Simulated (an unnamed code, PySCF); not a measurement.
## Data sheet of C2H6OS (SMILES CS(C)=O)

| quantity | value | level | conditions |
|---|---|---|---|
| dipole moment | 4.13 D | CAM-B3LYP/def2-TZVP, PySCF | [1] |
| dipole moment | 4.59 D | HF/def2-TZVP, PySCF | [2] |
| dipole moment | 3.73 D | PBE/def2-TZVP, PySCF | [2] |
| highest occupied level | -8.06 eV | CAM-B3LYP/def2-TZVP, PySCF | [1] |
| highest occupied level | -10.02 eV | HF/def2-TZVP, PySCF | [2] |
| highest occupied level | -5.33 eV | PBE/def2-TZVP, PySCF | [2] |
| mean static polarisability | 48.8 bohr³ | CAM-B3LYP/def2-TZVP, PySCF | [1] |
| mean static polarisability | 46.7 bohr³ | HF/def2-TZVP, PySCF | [2] |
| mean static polarisability | 51.5 bohr³ | PBE/def2-TZVP, PySCF | [2] |
| orbital gap | 9.86 eV | CAM-B3LYP/def2-TZVP, PySCF | [1] |
| orbital gap | 13.57 eV | HF/def2-TZVP, PySCF | [2] |
| orbital gap | 5.17 eV | PBE/def2-TZVP, PySCF | [2] |
| atomisation energy | 857.5 kcal/mol | CCSD(T)/CBS(cc-pV(T+d)Z,cc-pV(Q+d)Z) + [CCSDT(Q) - CCSD(T)]/cc-pV(D+d)Z + core + X2C, the unnamed code | [3] |
| atomisation energy De | 3581.1 kJ/mol | RI-MP2/CBS(cc-pV(T+d)Z,cc-pV(Q+d)Z)+[CCSD(T)-MP2]/cc-pV(T+d)Z, the unnamed code | [4] |
| dipole moment | 3.96 D | measured (NIST CCCBDB, as tabulated in the package chemicals) | [5] |

[1] gas phase, geometry PBE0-D3(BJ)/def2-SVP. [2] gas phase, geometry B3LYP-D3(BJ)/def2-SVP. [3] electronic, to ground-state atoms. No spin-orbit coupling. [4] geometry B3LYP-D3(BJ)/def2-TZVP (unnamed code). Frozen core, no spin-orbit coupling. [5] gas phase.

Each value carries the errors of the level beside it; levels differ from row to row.
